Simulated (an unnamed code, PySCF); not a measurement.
Pair of molecules: CH4O (SMILES CO) (first 6 atoms) with CH4O (SMILES CO); geometry from B3LYP-D3(BJ)/def2-TZVP, rigid monomers moved along the line of their centres of mass till O2···H12 is 1.71 Å.
(charge 0, multiplicity 1):
```xyz
12

C      0.305    -0.593    -0.152
O     -0.633     0.239     0.535
H      0.065    -1.653    -0.036
H      1.276    -0.406     0.301
H      0.355    -0.342    -1.215
H     -1.512     0.089     0.173
C      0.473     0.484     3.733
O     -0.217    -0.545     3.050
H      1.383     0.797     3.205
H      0.764     0.093     4.708
H     -0.153     1.370     3.893
H     -0.467    -0.216     2.172
```

Counterpoise-corrected where a basis set is named; no monomer relaxation. Rows marked so take none.

Rows in 3-21G, 6-31G* carry no dispersion term and start afresh at each structure (6-31G* with six Cartesian d functions).

The values were computed with the unnamed code (Gaussian basis) for Hartree–Fock, density functionals and correlated methods; PySCF for 3-21G rows, 6-31G* rows. Values without a source in brackets are computed.

### Question
One of these levels gives -6.71 kcal/mol for the interaction energy. Name it.
(A) r2SCAN/def2-TZVPPD
(B) B3LYP/3-21G (no counterpoise)
(C) B3LYP/6-31G*
(D) B3LYP/6-31G* (no counterpoise)

### Answer
D, B3LYP/6-31G* (no counterpoise). The others give -5.06 (r2SCAN/def2-TZVPPD), -13.30 (B3LYP/3-21G (no counterpoise)), -4.16 (B3LYP/6-31G*)

The unnamed code is an electronic-structure program.
